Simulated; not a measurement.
**Relative stability**

The two ends of one reaction step of C$_{2}$H$_{4}$NS, doublet (PBE0-D4/def2-TZVP).

A:

H1  (0.266, -1.452, 1.087)
S2  (-0.660, -1.085, 0.188)
C3  (0.406, -0.144, -0.911)
C4  (-1.012, 0.710, 1.564)
N5  (-0.771, 1.844, 1.480)
H6  (-0.235, 0.224, -1.711)
H7  (1.174, -0.796, -1.326)
H8  (0.832, 0.698, -0.371)
(Å)

B:

H1  (-0.693, -0.155, 1.521)
S2  (-0.465, -1.671, -0.501)
C3  (0.408, -0.356, -1.326)
C4  (-0.611, 0.754, 2.099)
N5  (-0.514, 1.730, 2.691)
H6  (0.198, -0.357, -2.396)
H7  (1.477, -0.567, -1.200)
H8  (0.201, 0.622, -0.889)
(Å)

Basis: def2-TZVPP; cores frozen in the correlated methods; orbitals are unrestricted. B3LYP uses VWN-RPA correlation.

**Question.** Which structure is lower at CCSD(T), and by how much? (To be estimated.)

**Answer.** Computed: B, by 1.209 eV (electronic energy, against the other). By their contacts, A is a complex of CH₄S ([CH3][SH]) + CN and B is a complex of CH₃S ([CH3][S]) + HCN ([CH][N]).

All methods give the same order:

| method | E(B) − E(A) (eV) |
| --- | --- |
| SPW92 | -0.600 |
| PBE-D4 | -0.829 |
| BLYP-D4 | -0.916 |
| r2SCAN-D4 | -0.902 |
| B97M-V | -1.029 |
| PBE0-D4 | -1.011 |
| B3LYP-D4 | -1.058 |
| r2SCAN0-D4 | -1.047 |
| BHLYP-D4 | -1.272 |
| CAM-B3LYP-D4 | -1.159 |
| wB97X-V | -1.121 |
| wB97M-V | -1.116 |
| B2PLYP | -1.152 |
| PBE-QIDH | -1.156 |
| RPA on PBE | -1.116 |
| HF | -1.778 |
| MP2 | -1.412 |
| CCSD | -1.328 |
| CCSD(T) | -1.209 |

No T1 diagnostic of these runs exceeds 0.030. ⟨S²⟩ of the unrestricted Hartree–Fock references: 0.76 to 0.89 (a pure state has 0.75). The unrestricted reference is spin-contaminated, which hurts MP2 most.

Labels in which every atom is bracketed show which atoms are joined, not bond orders.

For scale, one of the runs: CCSD(T)/def2-TZVPP, 191 basis functions (an equivalent command: `dft run in.yaml --threads 4`). Time: 110 s of wall clock on 4 CPU threads; the host was shared. Peak host memory: 5.4 GiB.
